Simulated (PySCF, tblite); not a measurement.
# NClO: changes of charge, part 3 of 3

tblite 0.8.0 and PySCF 2.14.0. Atoms count from 0.

### 24 Single point (NClO): wavefunction

Geometry: PBE0-D3(BJ)/ma-def2-SVP, that of another charge or spin state.

What the job is given:

```
{"job": {"kind": "sp", "xc": "MP2", "basis": "ma-def2-TZVP", "grid": 2}, "charge": 0, "multiplicity": 1}
O     -1.111674    -0.121825     0.385324
N     -0.144862     0.359320     0.088696
Cl     1.306419    -0.246319    -0.525823
```

With the program's defaults for keys left out, this is: wavefunction single point, frozen core, gas phase.

What it wrote:

```text
final grid: 33952 points
cycle   1  E = -588.6165956428  dE =  7.217e-01  |g| = 7.418e-01  |ddm| = 1.910e+00
cycle   2  E = -588.6678245142  dE = -5.123e-02  |g| = 6.210e-01  |ddm| = 8.147e-01
cycle   3  E = -588.7360173617  dE = -6.819e-02  |g| = 7.087e-02  |ddm| = 3.082e-01
cycle   4  E = -588.7383700877  dE = -2.353e-03  |g| = 3.976e-02  |ddm| = 9.179e-02
cycle   5  E = -588.7394593161  dE = -1.089e-03  |g| = 1.982e-02  |ddm| = 7.585e-02
cycle   6  E = -588.7399409867  dE = -4.817e-04  |g| = 8.975e-03  |ddm| = 5.921e-02
cycle   7  E = -588.7400531546  dE = -1.122e-04  |g| = 2.742e-03  |ddm| = 3.676e-02
cycle   8  E = -588.7400590670  dE = -5.912e-06  |g| = 6.015e-04  |ddm| = 7.892e-03
cycle   9  E = -588.7400593586  dE = -2.916e-07  |g| = 1.939e-04  |ddm| = 1.475e-03
cycle  10  E = -588.7400593956  dE = -3.696e-08  |g| = 6.084e-05  |ddm| = 6.023e-04
cycle  11  E = -588.7400593995  dE = -3.931e-09  |g| = 1.974e-05  |ddm| = 2.217e-04
converged SCF energy = -588.7400593995
E(HF, exact integrals) = -588.7401812086
E(MP2) = -589.3569727812
```

Wall time 2.2 s (1 thread of Arm Neoverse V1, shared host); peak memory 0.49 GiB.

### 25 Single point (NClO+ (doublet), O=[N+]Cl): wavefunction

Geometry: PBE0-D3(BJ)/ma-def2-SVP.

What the job is given:

```
{"job": {"kind": "sp", "xc": "MP2", "basis": "ma-def2-TZVP", "grid": 2}, "charge": 1, "multiplicity": 2}
O     -1.111674    -0.121825     0.385324
N     -0.144862     0.359320     0.088696
Cl     1.306419    -0.246319    -0.525823
```

Method: wavefunction single point, frozen core, gas phase.

What it wrote:

```text
final grid: 33952 points
cycle   1  E = -588.3855390541  dE = -4.678e-02  |g| = 1.342e-01  |ddm| = 3.611e-01
cycle   2  E = -588.3932139778  dE = -7.675e-03  |g| = 8.420e-02  |ddm| = 1.206e-01
cycle   3  E = -588.3965176637  dE = -3.304e-03  |g| = 3.255e-02  |ddm| = 5.390e-02
cycle   4  E = -588.3975760409  dE = -1.058e-03  |g| = 1.791e-02  |ddm| = 3.452e-02
cycle   5  E = -588.3981310821  dE = -5.550e-04  |g| = 7.713e-03  |ddm| = 3.328e-02
cycle   6  E = -588.3982496167  dE = -1.185e-04  |g| = 4.799e-03  |ddm| = 1.388e-02
cycle   7  E = -588.3983341262  dE = -8.451e-05  |g| = 3.140e-03  |ddm| = 1.394e-02
cycle   8  E = -588.3983854057  dE = -5.128e-05  |g| = 2.134e-03  |ddm| = 1.146e-02
cycle   9  E = -588.3984099981  dE = -2.459e-05  |g| = 1.738e-03  |ddm| = 6.752e-03
cycle  10  E = -588.3984252187  dE = -1.522e-05  |g| = 1.564e-03  |ddm| = 4.655e-03
cycle  11  E = -588.3984430972  dE = -1.788e-05  |g| = 1.442e-03  |ddm| = 6.015e-03
cycle  12  E = -588.3984596051  dE = -1.651e-05  |g| = 1.395e-03  |ddm| = 5.688e-03
cycle  13  E = -588.3984726588  dE = -1.305e-05  |g| = 1.376e-03  |ddm| = 4.447e-03
cycle  14  E = -588.3984881704  dE = -1.551e-05  |g| = 1.349e-03  |ddm| = 5.328e-03
cycle  15  E = -588.3985216903  dE = -3.352e-05  |g| = 1.299e-03  |ddm| = 1.187e-02
cycle  16  E = -588.3985912957  dE = -6.961e-05  |g| = 1.068e-03  |ddm| = 2.966e-02
cycle  17  E = -588.3986227721  dE = -3.148e-05  |g| = 5.253e-04  |ddm| = 2.099e-02
cycle  18  E = -588.3986307259  dE = -7.954e-06  |g| = 4.544e-04  |ddm| = 1.710e-02
cycle  19  E = -588.3986289953  dE =  1.731e-06  |g| = 4.642e-04  |ddm| = 8.997e-03
cycle  20  E = -588.3986309852  dE = -1.990e-06  |g| = 8.613e-05  |ddm| = 6.888e-03
cycle  21  E = -588.3986310119  dE = -2.668e-08  |g| = 6.675e-05  |ddm| = 2.903e-04
cycle  22  E = -588.3986310305  dE = -1.856e-08  |g| = 2.978e-05  |ddm| = 3.936e-04
cycle  23  E = -588.3986310342  dE = -3.754e-09  |g| = 1.027e-05  |ddm| = 1.677e-04
converged SCF energy = -588.3986310342
E(HF, exact integrals) = -588.3987674138
E(MP2) = -588.9868065532
```

Wall time 4.2 s (1 thread of Arm Neoverse V1, shared host); peak memory 0.49 GiB.

### 26 Single point (NClO− (doublet)): wavefunction

Geometry: PBE0-D3(BJ)/ma-def2-SVP, that of another charge or spin state.

What the job is given:

```
{"job": {"kind": "sp", "xc": "MP2", "basis": "ma-def2-TZVP", "grid": 2}, "charge": -1, "multiplicity": 2}
O      0.269949     1.077204     0.409203
N     -0.501658     0.296398     0.155107
Cl     0.256930    -1.376721    -0.588465
```

Method: wavefunction single point, frozen core, gas phase.

What it wrote:

```text
final grid: 33952 points
cycle   1  E = -588.7881811999  dE = -5.504e-02  |g| = 2.069e-01  |ddm| = 5.238e-01
cycle   2  E = -588.8079077505  dE = -1.973e-02  |g| = 1.282e-01  |ddm| = 6.086e-01
cycle   3  E = -588.8165559438  dE = -8.648e-03  |g| = 3.475e-02  |ddm| = 1.207e-01
cycle   4  E = -588.8194787998  dE = -2.923e-03  |g| = 1.201e-02  |ddm| = 2.356e-01
cycle   5  E = -588.8196907255  dE = -2.119e-04  |g| = 5.519e-03  |ddm| = 4.048e-02
cycle   6  E = -588.8197556772  dE = -6.495e-05  |g| = 2.779e-03  |ddm| = 1.740e-02
cycle   7  E = -588.8197718196  dE = -1.614e-05  |g| = 1.758e-03  |ddm| = 5.575e-03
cycle   8  E = -588.8197804555  dE = -8.636e-06  |g| = 1.138e-03  |ddm| = 4.260e-03
cycle   9  E = -588.8197835339  dE = -3.078e-06  |g| = 4.078e-04  |ddm| = 2.876e-03
cycle  10  E = -588.8197839957  dE = -4.618e-07  |g| = 1.933e-04  |ddm| = 1.107e-03
cycle  11  E = -588.8197840758  dE = -8.004e-08  |g| = 9.893e-05  |ddm| = 4.962e-04
cycle  12  E = -588.8197840968  dE = -2.102e-08  |g| = 5.056e-05  |ddm| = 2.452e-04
cycle  13  E = -588.8197841043  dE = -7.504e-09  |g| = 2.373e-05  |ddm| = 1.380e-04
converged SCF energy = -588.8197841043
E(HF, exact integrals) = -588.8199365787
E(MP2) = -589.4308636529
```

It took 4.2 s on 1 thread of Arm Neoverse V1, shared host; peak memory 0.49 GiB.

### 27 Changes of charge: MP2/ma-def2-TZVP

This step combines the energies above: geometries from PBE0-D3(BJ)/ma-def2-SVP, zero-point and thermal terms from PBE0-D3(BJ)/ma-def2-SVP.

What the job is given:

```
{"job": {"kind": "rx", "dirs": [1, -1], "geom": {"xc": "PBE0", "basis": "ma-def2-SVP", "d3": "d3bj", "grid": 1}, "hess": 1, "level": {"xc": "MP2", "basis": "ma-def2-TZVP"}}, "charge": 0, "multiplicity": 1}
O      0.269949     1.077204     0.409203
N     -0.501658     0.296398     0.155107
Cl     0.256930    -1.376721    -0.588465
```

Output (the driver's rows laid out field by field):

```text
ionisation and electron attachment, MP2/ma-def2-TZVP // PBE0-D3(BJ)/ma-def2-SVP

row 1
  change                  oxidation
  charge                  1
  multiplicity            2
  vertical_ev             11.8462
  vertical_s2             1.005
  formula                 ClNO
  smiles                  O=[N+]Cl
  kept                    yes
  pieces                  1
  point_group             Cs
  adiabatic_electronic_ev 11.1566
  adiabatic_ev            11.161
  free_energy_ev          11.1569
  s2                      0.835
  bonds_moved             1 2 1.982 1.688; 0 1 1.127 1.12
  spin_on                 0 O 0.597; 2 Cl 0.226; 1 N 0.177
  charge_moved            2 Cl 0.717; 0 O 0.239
  vertical_back_ev        10.0727
  relaxation_parent_ev    1.0838
  relaxation_ion_ev       0.6896
  reorganisation_ev       1.7734

row 2
  change                  reduction
  charge                  -1
  multiplicity            2
  vertical_ev             0.9269
  vertical_s2             0.766
  left_out                yes
```

It took 17 s on 1 thread of Arm Neoverse V1, shared host; peak memory 0.49 GiB.

Energy taken up on oxidation, or given off on reduction (eV; adiabatic with zero-point energy):

| change | product | vertical | adiabatic | free energy | reorganisation | ⟨S²⟩ |
| --- | --- | --- | --- | --- | --- | --- |
| oxidation (multiplicity 2) | O=[N+]Cl | 11.85 | 11.16 | 11.16 | 1.77 | 0.83 |
| reduction (multiplicity 2) | – | 0.93 | – | – | – | – |

On oxidation to multiplicity 2 charge changes most on Cl2 (+0.72 e), O0 (+0.24 e); the spin sits on O0 (0.60), Cl2 (0.23), N1 (0.18); the bond N1–Cl2 goes from 1.982 to 1.688 Å.

### 28 Single point (NClO): HF/ma-def2-TZVP

Geometry: PBE0-D3(BJ)/ma-def2-SVP.

What the job is given:

```
{"job": {"kind": "sp", "xc": "HF", "basis": "ma-def2-TZVP", "grid": 2}, "charge": 0, "multiplicity": 1}
O      0.269949     1.077204     0.409203
N     -0.501658     0.296398     0.155107
Cl     0.256930    -1.376721    -0.588465
```

What it wrote:

```text
final grid: 33952 points
cycle   1  E = -588.6036716407  dE =  3.720e-01  |g| = 8.016e-01  |ddm| = 1.547e+00
cycle   2  E = -588.6571348618  dE = -5.346e-02  |g| = 7.253e-01  |ddm| = 9.483e-01
cycle   3  E = -588.7629342480  dE = -1.058e-01  |g| = 6.657e-02  |ddm| = 4.066e-01
cycle   4  E = -588.7650307973  dE = -2.097e-03  |g| = 3.752e-02  |ddm| = 7.920e-02
cycle   5  E = -588.7659281613  dE = -8.974e-04  |g| = 2.194e-02  |ddm| = 5.324e-02
cycle   6  E = -588.7663998113  dE = -4.717e-04  |g| = 1.046e-02  |ddm| = 4.218e-02
cycle   7  E = -588.7665653589  dE = -1.655e-04  |g| = 3.628e-03  |ddm| = 3.559e-02
cycle   8  E = -588.7665752159  dE = -9.857e-06  |g| = 8.950e-04  |ddm| = 8.335e-03
cycle   9  E = -588.7665757098  dE = -4.939e-07  |g| = 2.867e-04  |ddm| = 1.584e-03
cycle  10  E = -588.7665757670  dE = -5.711e-08  |g| = 1.230e-04  |ddm| = 4.590e-04
cycle  11  E = -588.7665757777  dE = -1.075e-08  |g| = 3.389e-05  |ddm| = 2.365e-04
cycle  12  E = -588.7665757789  dE = -1.161e-09  |g| = 1.002e-05  |ddm| = 6.682e-05
converged SCF energy = -588.7665757789
```

Run time: 0.43 s. Hardware: 1 thread of Arm Neoverse V1, shared host.

### 29 Single point (NClO+ (doublet)): HF/ma-def2-TZVP

Geometry: PBE0-D3(BJ)/ma-def2-SVP, that of another charge or spin state.

What the job is given:

```
{"job": {"kind": "sp", "xc": "HF", "basis": "ma-def2-TZVP", "grid": 2}, "charge": 1, "multiplicity": 2}
O      0.269949     1.077204     0.409203
N     -0.501658     0.296398     0.155107
Cl     0.256930    -1.376721    -0.588465
```

What it wrote:

```text
final grid: 33952 points
cycle   1  E = -588.3824900098  dE = -4.385e-02  |g| = 1.071e-01  |ddm| = 3.153e-01
cycle   2  E = -588.3883939734  dE = -5.904e-03  |g| = 6.384e-02  |ddm| = 1.079e-01
cycle   3  E = -588.3906007994  dE = -2.207e-03  |g| = 3.840e-02  |ddm| = 4.037e-02
cycle   4  E = -588.3920374966  dE = -1.437e-03  |g| = 2.200e-02  |ddm| = 3.024e-02
cycle   5  E = -588.3934390345  dE = -1.402e-03  |g| = 1.296e-02  |ddm| = 4.610e-02
cycle   6  E = -588.3940918126  dE = -6.528e-04  |g| = 1.045e-02  |ddm| = 2.831e-02
cycle   7  E = -588.3945534428  dE = -4.616e-04  |g| = 9.398e-03  |ddm| = 2.237e-02
cycle   8  E = -588.3951426120  dE = -5.892e-04  |g| = 8.135e-03  |ddm| = 3.222e-02
cycle   9  E = -588.3957430328  dE = -6.004e-04  |g| = 6.806e-03  |ddm| = 3.982e-02
cycle  10  E = -588.3961020653  dE = -3.590e-04  |g| = 5.787e-03  |ddm| = 2.723e-02
cycle  11  E = -588.3964382481  dE = -3.362e-04  |g| = 4.541e-03  |ddm| = 3.090e-02
cycle  12  E = -588.3967076567  dE = -2.694e-04  |g| = 2.492e-03  |ddm| = 3.807e-02
cycle  13  E = -588.3967509203  dE = -4.326e-05  |g| = 1.529e-03  |ddm| = 1.247e-02
cycle  14  E = -588.3967710770  dE = -2.016e-05  |g| = 9.030e-04  |ddm| = 1.699e-02
cycle  15  E = -588.3967713053  dE = -2.283e-07  |g| = 8.059e-04  |ddm| = 6.598e-03
cycle  16  E = -588.3967730247  dE = -1.719e-06  |g| = 4.015e-04  |ddm| = 2.185e-03
cycle  17  E = -588.3967737996  dE = -7.749e-07  |g| = 2.775e-04  |ddm| = 1.571e-03
cycle  18  E = -588.3967741900  dE = -3.904e-07  |g| = 2.402e-04  |ddm| = 7.713e-04
cycle  19  E = -588.3967745996  dE = -4.096e-07  |g| = 2.168e-04  |ddm| = 9.228e-04
cycle  20  E = -588.3967751395  dE = -5.399e-07  |g| = 2.015e-04  |ddm| = 1.348e-03
cycle  21  E = -588.3967759106  dE = -7.711e-07  |g| = 1.756e-04  |ddm| = 2.190e-03
cycle  22  E = -588.3967773212  dE = -1.411e-06  |g| = 1.170e-04  |ddm| = 5.446e-03
cycle  23  E = -588.3967779582  dE = -6.370e-07  |g| = 6.605e-05  |ddm| = 4.784e-03
cycle  24  E = -588.3967780454  dE = -8.720e-08  |g| = 3.919e-05  |ddm| = 1.495e-03
cycle  25  E = -588.3967780707  dE = -2.529e-08  |g| = 2.203e-05  |ddm| = 9.453e-04
cycle  26  E = -588.3967780744  dE = -3.751e-09  |g| = 1.031e-05  |ddm| = 2.868e-04
converged SCF energy = -588.3967780744
```

It took 1.1 s on 1 thread of Arm Neoverse V1, shared host.

### 30 Single point (NClO): HF/ma-def2-TZVP

Geometry: PBE0-D3(BJ)/ma-def2-SVP, that of another charge or spin state.

What the job is given:

```
{"job": {"kind": "sp", "xc": "HF", "basis": "ma-def2-TZVP", "grid": 2}, "charge": 0, "multiplicity": 1}
O     -1.111674    -0.121825     0.385324
N     -0.144862     0.359320     0.088696
Cl     1.306419    -0.246319    -0.525823
```

What it wrote:

```text
final grid: 33952 points
cycle   1  E = -588.6165956428  dE =  7.217e-01  |g| = 7.418e-01  |ddm| = 1.910e+00
cycle   2  E = -588.6678245142  dE = -5.123e-02  |g| = 6.210e-01  |ddm| = 8.147e-01
cycle   3  E = -588.7360173617  dE = -6.819e-02  |g| = 7.087e-02  |ddm| = 3.082e-01
cycle   4  E = -588.7383700877  dE = -2.353e-03  |g| = 3.976e-02  |ddm| = 9.179e-02
cycle   5  E = -588.7394593161  dE = -1.089e-03  |g| = 1.982e-02  |ddm| = 7.585e-02
cycle   6  E = -588.7399409867  dE = -4.817e-04  |g| = 8.975e-03  |ddm| = 5.921e-02
cycle   7  E = -588.7400531546  dE = -1.122e-04  |g| = 2.742e-03  |ddm| = 3.676e-02
cycle   8  E = -588.7400590670  dE = -5.912e-06  |g| = 6.015e-04  |ddm| = 7.892e-03
cycle   9  E = -588.7400593586  dE = -2.916e-07  |g| = 1.939e-04  |ddm| = 1.475e-03
cycle  10  E = -588.7400593956  dE = -3.696e-08  |g| = 6.084e-05  |ddm| = 6.023e-04
cycle  11  E = -588.7400593995  dE = -3.931e-09  |g| = 1.974e-05  |ddm| = 2.217e-04
converged SCF energy = -588.7400593995
```

Run time: 0.4 s. Hardware: 1 thread of Arm Neoverse V1, shared host.

### 31 Single point (NClO+ (doublet), O=[N+]Cl): HF/ma-def2-TZVP

Geometry: PBE0-D3(BJ)/ma-def2-SVP.

What the job is given:

```
{"job": {"kind": "sp", "xc": "HF", "basis": "ma-def2-TZVP", "grid": 2}, "charge": 1, "multiplicity": 2}
O     -1.111674    -0.121825     0.385324
N     -0.144862     0.359320     0.088696
Cl     1.306419    -0.246319    -0.525823
```

What it wrote:

```text
final grid: 33952 points
cycle   1  E = -588.3855390541  dE = -4.678e-02  |g| = 1.342e-01  |ddm| = 3.611e-01
cycle   2  E = -588.3932139778  dE = -7.675e-03  |g| = 8.420e-02  |ddm| = 1.206e-01
cycle   3  E = -588.3965176637  dE = -3.304e-03  |g| = 3.255e-02  |ddm| = 5.390e-02
cycle   4  E = -588.3975760409  dE = -1.058e-03  |g| = 1.791e-02  |ddm| = 3.452e-02
cycle   5  E = -588.3981310821  dE = -5.550e-04  |g| = 7.713e-03  |ddm| = 3.328e-02
cycle   6  E = -588.3982496167  dE = -1.185e-04  |g| = 4.799e-03  |ddm| = 1.388e-02
cycle   7  E = -588.3983341262  dE = -8.451e-05  |g| = 3.140e-03  |ddm| = 1.394e-02
cycle   8  E = -588.3983854057  dE = -5.128e-05  |g| = 2.134e-03  |ddm| = 1.146e-02
cycle   9  E = -588.3984099981  dE = -2.459e-05  |g| = 1.738e-03  |ddm| = 6.752e-03
cycle  10  E = -588.3984252187  dE = -1.522e-05  |g| = 1.564e-03  |ddm| = 4.655e-03
cycle  11  E = -588.3984430972  dE = -1.788e-05  |g| = 1.442e-03  |ddm| = 6.015e-03
cycle  12  E = -588.3984596051  dE = -1.651e-05  |g| = 1.395e-03  |ddm| = 5.688e-03
cycle  13  E = -588.3984726588  dE = -1.305e-05  |g| = 1.376e-03  |ddm| = 4.447e-03
cycle  14  E = -588.3984881704  dE = -1.551e-05  |g| = 1.349e-03  |ddm| = 5.328e-03
cycle  15  E = -588.3985216903  dE = -3.352e-05  |g| = 1.299e-03  |ddm| = 1.187e-02
cycle  16  E = -588.3985912957  dE = -6.961e-05  |g| = 1.068e-03  |ddm| = 2.966e-02
cycle  17  E = -588.3986227721  dE = -3.148e-05  |g| = 5.253e-04  |ddm| = 2.099e-02
cycle  18  E = -588.3986307259  dE = -7.954e-06  |g| = 4.544e-04  |ddm| = 1.710e-02
cycle  19  E = -588.3986289953  dE =  1.731e-06  |g| = 4.642e-04  |ddm| = 8.997e-03
cycle  20  E = -588.3986309852  dE = -1.990e-06  |g| = 8.613e-05  |ddm| = 6.888e-03
cycle  21  E = -588.3986310119  dE = -2.668e-08  |g| = 6.675e-05  |ddm| = 2.903e-04
cycle  22  E = -588.3986310305  dE = -1.856e-08  |g| = 2.978e-05  |ddm| = 3.936e-04
cycle  23  E = -588.3986310342  dE = -3.754e-09  |g| = 1.027e-05  |ddm| = 1.677e-04
converged SCF energy = -588.3986310342
```

It took 1 s on 1 thread of Arm Neoverse V1, shared host.

### 32 Single point (NClO− (doublet)): HF/ma-def2-TZVP

Geometry: PBE0-D3(BJ)/ma-def2-SVP, that of another charge or spin state.

What the job is given:

```
{"job": {"kind": "sp", "xc": "HF", "basis": "ma-def2-TZVP", "grid": 2}, "charge": -1, "multiplicity": 2}
O      0.269949     1.077204     0.409203
N     -0.501658     0.296398     0.155107
Cl     0.256930    -1.376721    -0.588465
```

What it wrote:

```text
final grid: 33952 points
cycle   1  E = -588.7881811999  dE = -5.504e-02  |g| = 2.069e-01  |ddm| = 5.238e-01
cycle   2  E = -588.8079077505  dE = -1.973e-02  |g| = 1.282e-01  |ddm| = 6.086e-01
cycle   3  E = -588.8165559438  dE = -8.648e-03  |g| = 3.475e-02  |ddm| = 1.207e-01
cycle   4  E = -588.8194787998  dE = -2.923e-03  |g| = 1.201e-02  |ddm| = 2.356e-01
cycle   5  E = -588.8196907255  dE = -2.119e-04  |g| = 5.519e-03  |ddm| = 4.048e-02
cycle   6  E = -588.8197556772  dE = -6.495e-05  |g| = 2.779e-03  |ddm| = 1.740e-02
cycle   7  E = -588.8197718196  dE = -1.614e-05  |g| = 1.758e-03  |ddm| = 5.575e-03
cycle   8  E = -588.8197804555  dE = -8.636e-06  |g| = 1.138e-03  |ddm| = 4.260e-03
cycle   9  E = -588.8197835339  dE = -3.078e-06  |g| = 4.078e-04  |ddm| = 2.876e-03
cycle  10  E = -588.8197839957  dE = -4.618e-07  |g| = 1.933e-04  |ddm| = 1.107e-03
cycle  11  E = -588.8197840758  dE = -8.004e-08  |g| = 9.893e-05  |ddm| = 4.962e-04
cycle  12  E = -588.8197840968  dE = -2.102e-08  |g| = 5.056e-05  |ddm| = 2.452e-04
cycle  13  E = -588.8197841043  dE = -7.504e-09  |g| = 2.373e-05  |ddm| = 1.380e-04
converged SCF energy = -588.8197841043
```

Run time: 0.67 s. Hardware: 1 thread of Arm Neoverse V1, shared host.

### 33 Changes of charge: HF/ma-def2-TZVP

This step combines the energies above: geometries from PBE0-D3(BJ)/ma-def2-SVP, zero-point and thermal terms from PBE0-D3(BJ)/ma-def2-SVP.

What the job is given:

```
{"job": {"kind": "rx", "dirs": [1, -1], "geom": {"xc": "PBE0", "basis": "ma-def2-SVP", "d3": "d3bj", "grid": 1}, "hess": 1, "level": {"xc": "HF", "basis": "ma-def2-TZVP"}}, "charge": 0, "multiplicity": 1}
O      0.269949     1.077204     0.409203
N     -0.501658     0.296398     0.155107
Cl     0.256930    -1.376721    -0.588465
```

Output (the driver's rows laid out field by field):

```text
ionisation and electron attachment, HF/ma-def2-TZVP // PBE0-D3(BJ)/ma-def2-SVP

row 1
  change                  oxidation
  charge                  1
  multiplicity            2
  vertical_ev             10.0627
  vertical_s2             1.005
  formula                 ClNO
  smiles                  O=[N+]Cl
  kept                    yes
  pieces                  1
  point_group             Cs
  adiabatic_electronic_ev 10.0123
  adiabatic_ev            10.0167
  free_energy_ev          10.0126
  s2                      0.835
  bonds_moved             1 2 1.982 1.688; 0 1 1.127 1.12
  spin_on                 0 O 0.597; 2 Cl 0.226; 1 N 0.177
  charge_moved            2 Cl 0.717; 0 O 0.239
  vertical_back_ev        9.2907
  relaxation_parent_ev    0.7215
  relaxation_ion_ev       0.0504
  reorganisation_ev       0.7719

row 2
  change                  reduction
  charge                  -1
  multiplicity            2
  vertical_ev             1.4479
  vertical_s2             0.766
  left_out                yes
```

Wall time 3.8 s (1 thread of Arm Neoverse V1, shared host).

Energy taken up on oxidation, or given off on reduction (eV; adiabatic with zero-point energy):

| change | product | vertical | adiabatic | free energy | reorganisation | ⟨S²⟩ |
| --- | --- | --- | --- | --- | --- | --- |
| oxidation (multiplicity 2) | O=[N+]Cl | 10.06 | 10.02 | 10.01 | 0.77 | 0.83 |
| reduction (multiplicity 2) | – | 1.45 | – | – | – | – |

On oxidation to multiplicity 2 charge changes most on Cl2 (+0.72 e), O0 (+0.24 e); the spin sits on O0 (0.60), Cl2 (0.23), N1 (0.18); the bond N1–Cl2 goes from 1.982 to 1.688 Å.

### 34 Outcome

This closing draws on all 3 parts.

```
                                     quantity                                  value
    strongest single infrared mode (GFN2-xTB)                  1711 cm⁻¹, 640 km/mol
                 zero-point energy (GFN2-xTB)                           4.0 kcal/mol
                                  point group                                     Cs
         rotational constants (main isotopes)                  89.46, 5.69, 5.35 GHz
ionisation energy (B3LYP-D3(BJ)/ma-def2-TZVP)  vertical 11.35 eV, adiabatic 11.09 eV
electron affinity (B3LYP-D3(BJ)/ma-def2-TZVP)                       vertical 1.43 eV
     ionisation energy (CCSD(T)/ma-def2-TZVP)  vertical 11.16 eV, adiabatic 10.97 eV
     electron affinity (CCSD(T)/ma-def2-TZVP)                       vertical 0.99 eV
         ionisation energy (MP2/ma-def2-TZVP)  vertical 11.85 eV, adiabatic 11.16 eV
         electron affinity (MP2/ma-def2-TZVP)                       vertical 0.93 eV
          ionisation energy (HF/ma-def2-TZVP)  vertical 10.06 eV, adiabatic 10.02 eV
          electron affinity (HF/ma-def2-TZVP)                       vertical 1.45 eV
```

In words: No mode is imaginary among the 3: a minimum at this level. The strongest single mode, at 1711 cm⁻¹, moves mainly N1 and O0. Unscaled tight-binding wavenumbers are off by several per cent, some by more. Its intensities can rank the bands wrongly. Over 5 steps the energy fell by 0.158 eV; of the close pairs, N1–Cl2 changed most, 1.793 to 1.982 Å (PBE0/ma-def2-SVP). At B3LYP-D3(BJ)/ma-def2-TZVP, relaxation with the zero-point term after oxidation moves the energy taken up from 11.35 eV (vertical) to 11.09 eV (adiabatic, with zero-point energy). In steps 17, 23, 29 the state is spin-contaminated.
